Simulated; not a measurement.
These are frozen-core CCSD(T)/cc-pVTZ // B3LYP-D3(BJ)/def2-TZVP values and carry that method's errors. The geometry is that of the parent before the electron was removed.

Input:
```yaml
crystal:
  periodic: [false, false, false]
  atoms:
    - { symbol: C, position_ang: [-2.027954, 0.31205, -0.175902] }
    - { symbol: C, position_ang: [-0.592272, 0.091148, -0.076296] }
    - { symbol: C, position_ang: [0.592272, -0.091123, 0.005852] }
    - { symbol: C, position_ang: [2.027954, -0.31205, 0.10538] }
    - { symbol: H, position_ang: [-2.567383, -0.254154, 0.58678] }
    - { symbol: H, position_ang: [-2.407391, 0.001527, -1.15205] }
    - { symbol: H, position_ang: [-2.274072, 1.36803, -0.043276] }
    - { symbol: H, position_ang: [2.256004, -1.101045, 0.825615] }
    - { symbol: H, position_ang: [2.448476, -0.608738, -0.858153] }
    - { symbol: H, position_ang: [2.544365, 0.594354, 0.429432] }
basis:
  gaussian: { orbitals: cc-pVTZ }
correlation:
  method: ccsd_t
total_charge: 1
magnetization:
  spin_polarized: true
  initial_magnetization: 1
```

Output:

```
Functional definition: HF
1145 factors; integrals over basis functions are off by at most 1.2e-3 eV
mean field evaluation 1: about -4204.7657 eV, gradient 2.4e1 eV
mean field evaluation 2: about -4204.7696 eV, gradient 2.4e1 eV
mean field evaluation 4: about -4208.4002 eV, gradient 2.4e0 eV
mean field evaluation 8: about -4208.5102 eV, gradient 2.3e-3 eV
mean field evaluation 16: about -4208.5083 eV, gradient 6.1e-1 eV
mean field evaluation 32: about -4208.5102 eV, gradient 1.9e-2 eV
mean field evaluation 64: about -4208.5102 eV, gradient 5.8e-6 eV
mean field evaluation 96: about -4208.5098 eV, gradient 2.7e-1 eV
mean field evaluation 128: about -4208.5101 eV, gradient 7.3e-2 eV
mean field -4208.51020231 eV, -154.6598973040 hartree, gradient 9.6e-11 eV, S^2 0.755750; 8 other end points of the search recorded, 0 dependent functions left out
determinant -4208.51020231 eV, -154.6598973040 hartree, with singles and doubles -4226.07843540 eV, -155.3055179619 hartree
determinant -4208.51019183 eV, -154.6598969193 hartree, with singles and doubles -4226.07800540 eV, -155.3055021597 hartree
determinant -4208.51020231 eV, -154.6598973040 hartree, with singles and doubles -4225.83864298 eV, -155.2967057534 hartree
determinant -4208.51019183 eV, -154.6598969193 hartree, with singles and doubles -4225.83863927 eV, -155.2967056170 hartree
4 core orbitals not correlated
reference -4208.51020231 eV, -154.6598973040 hartree; 11, 10 occupied and 189, 190 virtual orbitals, 1145 factors
second order -16.12725639 eV of doubles, -0.00000000 eV of singles
cycle   1  -17.32844097 eV  change   -2.9e-7 eV  update   2.4e-6
perturbative correction -0.73098746 eV, -0.0268632937 hartree
Total energy: -4226.56963073 eV, -155.3235690576 hartree
```

Cost: around 50 core-minutes (rough).
